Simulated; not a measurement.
This script for the interaction energy of a dimer with the counterpoise correction of C₂H₃N, SMILES CC#N with the program through its Python package holds a mistake.

The script, `run_dimer.py`:
```python
"""Binding of a C2H3N dimer at a trial geometry."""

import dft as az

BASIS_SET = "def2-SVP"
FUNCTIONAL = "b3lyp"

FIRST = [
    ("C", (-0.2528, 0.2913, -0.1945)),
    ("C", (0.5566, -0.6638, 0.4258)),
    ("N", (1.2113, -1.4508, 0.9151)),
    ("H", (0.137, 0.5959, -1.2111)),
    ("H", (-1.3229, -0.0452, -0.318)),
    ("H", (-0.3291, 1.2728, 0.3827)),
]
SECOND = [
    ("C", (-3.4771, 0.9873, 0.0342)),
    ("C", (-3.5035, 2.3323, 0.4114)),
    ("N", (-3.5324, 3.4289, 0.7013)),
    ("H", (-4.5026, 0.5903, -0.2286)),
    ("H", (-2.7904, 0.7834, -0.8379)),
    ("H", (-3.1071, 0.2873, 0.856)),
]

def energy(atoms, ghosts=()):
    molecule = az.Crystal.molecule()
    for symbol, xyz in atoms:
        molecule = molecule.atom(symbol, xyz)
    calc = (
        molecule.calculation()
        .basis(gaussian=BASIS_SET)
        .functional(FUNCTIONAL)
    )
    deck = calc.input()
    if ghosts:
        deck = deck.set(az.key.basis.gaussian.ghost_atoms, [{"symbol": s, "position_ang": list(xyz)} for s, xyz in ghosts])
    return az.Session.from_dict(deck).plan().execute().report["energy"]

# monomers in their own basis and in the basis of the dimer
both = energy(FIRST + SECOND)
alone = energy(FIRST) + energy(SECOND)
ghosted = energy(FIRST, SECOND) + energy(SECOND, FIRST)
print(f"dimer {both:.6f} eV")
print(f"interaction, uncorrected   {96.485332 * (both - alone):8.3f} kJ/mol")
print(f"interaction, counterpoise  {96.485332 * (both - ghosted):8.3f} kJ/mol")
print(f"basis-set superposition    {96.485332 * (alone - ghosted):8.3f} kJ/mol")
```

Running `python run_dimer.py` prints:
```text
Traceback (most recent call last):
  File "run_dimer.py", line 40, in <module>
    both = energy(FIRST + SECOND)
  File "run_dimer.py", line 37, in energy
    return az.Session.from_dict(deck).plan().execute().report["energy"]
           ~~~~~~~~~~~~~~~~~~~~~~~~~~~~~~~~~~~~~~~~~~~~~~~~~~^^^^^^^^^^
KeyError: 'energy'
```

What is wrong, and how is it mended?

The fault: the report has no such key (the free energy stands under free_energy_ev). The correction:

```diff
--- before
+++ after
@@ -36,3 +36,3 @@
         deck = deck.set(az.key.basis.gaussian.ghost_atoms, [{"symbol": s, "position_ang": list(xyz)} for s, xyz in ghosts])
-    return az.Session.from_dict(deck).plan().execute().report["energy"]
+    return az.Session.from_dict(deck).plan().execute().report["free_energy_ev"]
```

With that change:

```console
$ python run_dimer.py
dimer -7218.896248 eV
interaction, uncorrected     19.470 kJ/mol
interaction, counterpoise    20.884 kJ/mol
basis-set superposition       1.413 kJ/mol
```

Total energies depend on the basis set; only differences at equal settings carry meaning. The dimer is a generated trial pose of unrelaxed monomers, not a minimum, so the figure is no binding energy, and the basis set is small. b3lyp holds the VWN-RPA fit, as in Gaussian; the form of ORCA and Turbomole is b3lyp5. This level lacks the dispersion part of the attraction (electrostatics and induction are there), which can decide the sign where the interaction is weak. Timing: 17 s on 1 thread of Arm Neoverse N1 (shared host), peak memory 0.26 GiB.
